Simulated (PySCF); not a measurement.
# BLYP/aug-cc-pVDZ run of Si2H6 (disilane)

What is the vertical singlet–triplet gap of Si2H6 (disilane) at BLYP/aug-cc-pVDZ? 

The results are computed with PySCF 2.14.0.

1 further run of the same task is left out (set aside as unsound or not needed).

## Step 1: The molecule

Si2H6 has 8 atoms, charge 0, and is taken as a singlet. As SMILES, `[SiH3][SiH3]`. The shape is that of a PBE0-D4/def2-TZVP optimisation.

Bond lengths: Si1–Si2 2.338 Å, Si1–H3 1.488 Å, Si1–H4 1.488 Å, Si1–H5 1.488 Å, Si2–H6 1.488 Å, Si2–H7 1.488 Å, Si2–H8 1.488 Å. Some angles: Si1–Si2–H6 110.3°, Si1–Si2–H7 110.3°, Si1–Si2–H8 110.3°, Si2–Si1–H3 110.3°, Si2–Si1–H4 110.3°, Si2–Si1–H5 110.3°, H6–Si2–H7 108.7°, H6–Si2–H8 108.7°, H7–Si2–H8 108.7°, H3–Si1–H4 108.7°.

## Step 2: The energy at BLYP/aug-cc-pVDZ

input.xyz reads:

```xyz
8
H6Si2
Si    -0.340500     0.490200    -1.004900
Si     0.363500    -0.504400     0.991000
H      0.833900     0.948200    -1.794900
H     -1.112900    -0.483900    -1.821900
H     -1.208000     1.664100    -0.717900
H      1.139000     0.468600     1.806300
H      1.228100    -1.680500     0.704000
H     -0.811000    -0.959200     1.782600
```

input.py reads:

```python
from pyscf import gto, dft

system = gto.Mole()
system.atom = 'input.xyz'
system.max_memory = 1860
system.charge = 0
system.verbose = 3
system.basis = 'aug-cc-pvdz'
system.build()

myscf = dft.RKS(system)
myscf.xc = 'blyp'
myscf.conv_tol = 1e-10
myscf.grids.level = 5
myscf.kernel()
if not myscf.converged:
    myscf = myscf.newton().run(myscf.mo_coeff, myscf.mo_occ)

energy = myscf.e_tot
print('E = %.10f Eh' % energy)
```

The run is started by

```
$ OMP_NUM_THREADS=1 python input.py
```

The program printed:

```text
converged SCF energy = -582.53824071114
E = -582.5382407111 Eh
```

Run time: 15 s. Hardware: 1 thread of Arm Neoverse V2, shared host; peak memory 0.56 GiB.

## Step 3: The triplet

input.py reads:

```python
from pyscf import gto, dft

mol = gto.M(
    atom='''
Si    -0.340500     0.490200    -1.004900
Si     0.363500    -0.504400     0.991000
H      0.833900     0.948200    -1.794900
H     -1.112900    -0.483900    -1.821900
H     -1.208000     1.664100    -0.717900
H      1.139000     0.468600     1.806300
H      1.228100    -1.680500     0.704000
H     -0.811000    -0.959200     1.782600
''',
    max_memory=1860,
    spin=2,
    basis='aug-cc-pvdz',
    verbose=3,
)

mf = dft.UKS(mol, xc='blyp')
mf.conv_tol = 1e-10
mf.grids.level = 5
mf.kernel()
if not mf.converged:
    mf = mf.newton().run(mf.mo_coeff, mf.mo_occ)

e_tot = mf.e_tot
print('E = %.10f Eh' % e_tot)
```

The run is started by

```
$ OMP_NUM_THREADS=1 python input.py
```

The program printed:

```text
WARN: HOMO -0.0367094478807102 >= LUMO -0.292126764955698

WARN: HOMO -0.0533753335260347 >= LUMO -0.286004152263626

WARN: HOMO -0.03775985244302 >= LUMO -0.257745087256173

WARN: HOMO -0.0430829614219235 >= LUMO -0.264605691766725

WARN: HOMO -0.0462156879626714 >= LUMO -0.2678289857809

WARN: HOMO -0.0445746685572033 >= LUMO -0.265202606876825

WARN: HOMO -0.0446030453013111 >= LUMO -0.26487973945804

WARN: HOMO -0.0446261785020194 >= LUMO -0.264875257934764

WARN: HOMO -0.0446632917268146 >= LUMO -0.264924116342604

WARN: HOMO -0.0447655299080107 >= LUMO -0.265067974453748

WARN: HOMO -0.0448908603752378 >= LUMO -0.26524518787055

WARN: HOMO -0.0449685660798451 >= LUMO -0.265368125200109

WARN: HOMO -0.0449852866357849 >= LUMO -0.265391064491929

WARN: HOMO -0.0450479233557517 >= LUMO -0.265473476950908

WARN: HOMO -0.0450517725280197 >= LUMO -0.265480610758495

WARN: HOMO -0.0450157515043355 >= LUMO -0.265423043085231

WARN: HOMO -0.0451426904821575 >= LUMO -0.265622502527124

WARN: HOMO -0.0448174323792507 >= LUMO -0.264915749491642

WARN: HOMO -0.044817932235925 >= LUMO -0.264876858623534

WARN: HOMO -0.0447039487386847 >= LUMO -0.264545615816095

WARN: HOMO -0.0446900012970142 >= LUMO -0.264633354724032

WARN: HOMO -0.0448893656491003 >= LUMO -0.265094021622632

WARN: HOMO -0.0449130739761578 >= LUMO -0.26506166629501

WARN: HOMO -0.0447976356556312 >= LUMO -0.264932688054202

WARN: HOMO -0.0447104043023292 >= LUMO -0.264729005116064

WARN: HOMO -0.044697637251681 >= LUMO -0.264711260602365

WARN: HOMO -0.0446901719440564 >= LUMO -0.264708426575705

WARN: HOMO -0.044721631593184 >= LUMO -0.265062505710061

WARN: HOMO -0.0446473604690398 >= LUMO -0.264882628343067

WARN: HOMO -0.0446504532624568 >= LUMO -0.264884907222553

WARN: HOMO -0.0446517417207963 >= LUMO -0.264914740355992

WARN: HOMO -0.0446691298020965 >= LUMO -0.264777432143543

WARN: HOMO -0.044635330620443 >= LUMO -0.264902479197716

WARN: HOMO -0.0446455479467218 >= LUMO -0.264857866177893

WARN: HOMO -0.0446434485563287 >= LUMO -0.264861145436637

WARN: HOMO -0.0446419691608395 >= LUMO -0.264865391135904

WARN: HOMO -0.0446417505447569 >= LUMO -0.264866485109143

WARN: HOMO -0.044640895509743 >= LUMO -0.264868465898532

WARN: HOMO -0.044641227671288 >= LUMO -0.264867581781335

WARN: HOMO -0.0446407215386286 >= LUMO -0.264866271243616

converged SCF energy = -582.301169501396  <S^2> = 2.0032983  2S+1 = 3.0021981
E = -582.3011695014 Eh
```

Run time: 1.7 min. Hardware: 1 thread of Arm Neoverse V2, shared host; peak memory 0.58 GiB.

## Step 4: Results

Level: BLYP/aug-cc-pVDZ.

```
                                        quantity          value
                           singlet: total energy  -582.53824 Eh
                          singlet: dipole moment         0.00 D
                            singlet: HOMO energy       -7.15 eV
                            singlet: LUMO energy       -0.63 eV
                          singlet: HOMO–LUMO gap        6.52 eV
                           triplet: total energy  -582.30117 Eh
                          triplet: dipole moment         0.00 D
     triplet: HOMO energy (highest over α and β)       -1.21 eV
                                   triplet: ⟨S²⟩          2.003
vertical energy of the triplet above the singlet       6.451 eV
```

In words: At this shape the triplet lies 6.45 eV (149 kcal/mol) above the singlet.
